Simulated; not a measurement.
The structure below was handed to an optimiser as a first guess. Acetaldehyde (intended: SMILES CC=O), flat 2D drawing taken as the geometry.

```xyz
7

C      0.5969    -0.0290     0.0000
C     -0.7494    -0.0290     0.0000
O     -1.4226     1.1369     0.0000
H      1.6854    -0.0290     0.0000
H      0.5969    -1.1174     0.0000
H      0.5969     1.0573     0.0000
H     -1.3041    -0.9897     0.0000
```
Charge 0, spin multiplicity 1.

Task: What does the optimisation end at, by PBE/def2-TZVP, restricted?

Result: After 23 energy evaluations the energy has fallen by 112.8 kcal/mol and it rearranges, SMILES C=CO. Against the intended bonding: No longer counted as bonds: C1–H6 (1.09 → 2.49 Å). Newly counted as bonds: O3–H6 (2.02 → 0.98 Å). The end point (Cs): minimum.

Final geometry:
```xyz
7

C      0.7002    -0.5546     0.0000
C     -0.5620    -0.1121     0.0000
O     -0.9798     1.1872     0.0000
H      1.5561     0.1241     0.0000
H      0.9009    -1.6236     0.0000
H     -0.1941     1.7651     0.0000
H     -1.4214    -0.7859     0.0000
```

Another start of this set ends 10.2 kcal/mol lower at this level (the intended structure, SMILES CC=O; Cs). Bonds are judged by distance (1.2 times the sum of covalent radii, 1.32 for bridging hydrogen, 1.5 where pieces are held stiffly; atoms across a flat four-ring of two O, N, S or halogen bridges, and doubly bridged s-block atoms, are not joined).
